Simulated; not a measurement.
**Molecular dynamics of C$_{2}$H$_{5}$O, charge -1**

Input:

```yaml
crystal:
  periodic: [false, false, false]
  atoms:
    - { symbol: C, position_ang: [-0.348276, 0.878553, -0.124799] }
    - { symbol: C, position_ang: [-0.13435, -0.595461, -0.278729] }
    - { symbol: O, position_ang: [0.753385, -1.323215, 0.808755] }
    - { symbol: H, position_ang: [-0.460422, 0.236356, -1.287335] }
    - { symbol: H, position_ang: [0.518945, 1.496298, -0.409129] }
    - { symbol: H, position_ang: [-0.869352, 1.341443, 0.753847] }
    - { symbol: H, position_ang: [-1.08137, -1.137232, -0.140881] }
    - { symbol: H, position_ang: [1.621448, -0.896741, 0.678273] }
total_charge: -1
magnetization:
  spin_polarized: true
basis:
  gaussian: { orbitals: "6-31G" }
hamiltonian:
  xc: r2scanh
  dispersion: d4
md:
  timestep: 0.5
  n_steps: 200
  ensemble: nve
  temperature: 100.0
  initial_velocities: maxwell_boltzmann
  seed: 12671
```

Command:

```bash
$ dft run input.yaml --threads 1 --pin off --max-ram 2048MiB --backend cpu --events-out ev --progress --plain --runs-dir out
```

It starts at the highest image of a converged band, a first-order saddle point between two minima.

Output, in part (step lines, the closing report, with atoms numbered from 0):

```
md step     0: t =     0.00 fs  T =   100.0 K  F+E_penalty+E_count = -4193.72025023 eV  E_kin = 0.077556 eV  conserved = -4193.64269423 eV  (26 SCF iters)
md step     1: t =     0.50 fs  T =    96.0 K  F+E_penalty+E_count = -4193.71705346 eV  E_kin = 0.074436 eV  conserved = -4193.64261713 eV  (32 SCF iters)
md step     2: t =     1.00 fs  T =    85.4 K  F+E_penalty+E_count = -4193.70871356 eV  E_kin = 0.066262 eV  conserved = -4193.64245113 eV  (29 SCF iters)
md step     3: t =     1.50 fs  T =    71.6 K  F+E_penalty+E_count = -4193.69778052 eV  E_kin = 0.055522 eV  conserved = -4193.64225873 eV  (28 SCF iters)
md step     4: t =     2.00 fs  T =    58.2 K  F+E_penalty+E_count = -4193.68725639 eV  E_kin = 0.045157 eV  conserved = -4193.64209915 eV  (27 SCF iters)
md step     5: t =     2.50 fs  T =    48.5 K  F+E_penalty+E_count = -4193.67965184 eV  E_kin = 0.037638 eV  conserved = -4193.64201420 eV  (28 SCF iters)
md step     6: t =     3.00 fs  T =    44.2 K  F+E_penalty+E_count = -4193.67630974 eV  E_kin = 0.034288 eV  conserved = -4193.64202205 eV  (27 SCF iters)
md step     7: t =     3.50 fs  T =    45.1 K  F+E_penalty+E_count = -4193.67711029 eV  E_kin = 0.034995 eV  conserved = -4193.64211528 eV  (27 SCF iters)
[... lines left out ...]
Total energy: -4194.52998854 eV, -154.1461339243 hartree
Atom 0 at    -0.400802     0.848367    -0.218045 Å, force    -1.605109     1.622729     0.835155 eV/Å
Atom 1 at    -0.074281    -0.577454    -0.341095 Å, force    -0.602742    -3.400704    -0.223331 eV/Å
Atom 2 at     0.828962    -1.286861     0.914843 Å, force    -0.315809     1.435300    -0.451544 eV/Å
Atom 3 at    -1.252472     1.152473    -1.107392 Å, force     2.668114    -0.608846     1.877474 eV/Å
Atom 4 at     0.558508     1.478829    -0.169142 Å, force    -1.379327    -0.247597    -0.563708 eV/Å
Atom 5 at    -1.021847     1.141859     0.739234 Å, force     0.646124     0.360173    -0.608643 eV/Å
Atom 6 at    -1.014268    -1.180805    -0.025371 Å, force     0.455089     0.763070    -0.826165 eV/Å
Atom 7 at     1.169880    -1.984124     0.327839 Å, force     0.133661     0.075875    -0.039238 eV/Å
Dipole moment:    -0.038059     0.129844     0.014535 e Å
```

The steps, from the saved trajectory:

```csv
time (fs),T (K),potential energy less start (eV),conserved less start (meV/atom)
0.0,100,0.000,0.00
3.0,44,0.044,0.08
6.0,48,0.041,0.03
9.0,31,0.054,0.06
12.0,60,0.031,0.05
15.0,95,0.004,0.08
18.0,266,-0.128,0.09
21.0,792,-0.536,0.12
24.0,1659,-1.211,-0.29
27.0,1421,-1.026,-0.17
30.0,796,-0.539,0.19
33.0,1283,-0.921,-0.36
36.0,1324,-0.948,0.14
39.0,1521,-1.104,-0.21
42.0,1174,-0.832,0.16
45.0,1691,-1.240,-0.74
48.0,1516,-1.101,-0.36
51.0,1245,-0.889,-0.10
54.0,694,-0.459,0.15
57.0,1144,-0.813,-0.39
60.0,885,-0.605,0.43
63.0,1432,-1.037,-0.42
66.0,916,-0.632,0.05
69.0,1228,-0.881,-0.75
72.0,943,-0.654,-0.03
75.0,1216,-0.866,-0.14
78.0,1131,-0.800,-0.04
81.0,1277,-0.917,-0.50
84.0,1108,-0.782,-0.08
87.0,1492,-1.081,-0.18
90.0,1445,-1.044,-0.05
93.0,1223,-0.876,-0.62
96.0,800,-0.545,-0.28
99.0,1157,-0.821,-0.13
```

The run went to its last step. The conserved energy stayed within 0.92 meV per atom of its start (net change -0.033 meV per atom), so the integration is sound. The system heated up, since it started high on the potential surface and ran downhill. A run of 0.1 ps of so small a system gives no equilibrium averages. The orbitals stay closed-shell, which can raise the energy where a bond breaks towards radicals; this wasn't checked here. Limits of this set-up: no polarisation functions, an anion without diffuse functions, the dipole of an ion depends on the origin.

The step under study would form C2–H4 and break C1–H4. These pairs go: C2–H4 1.35 → 2.23 Å, C1–H4 1.33 → 1.27 Å. In the last frame they stand as before the step (other bonds may differ from the relaxed reactants and products). It ends as one piece, C2H5O (total charge -1). Pairs count as bonded within 1.25 times the sum of covalent radii (0.12 Å more for H–H).

Last frame:

```xyz
8
Properties=species:S:1:pos:R:3
C -0.401 0.848 -0.218
C -0.074 -0.578 -0.341
O 0.829 -1.287 0.915
H -1.252 1.153 -1.107
H 0.558 1.479 -0.169
H -1.022 1.142 0.739
H -1.014 -1.181 -0.025
H 1.170 -1.984 0.328
```

Run time: 10 min on 1 thread of Arm Neoverse V1, on a shared host, peak memory 0.14 GiB.
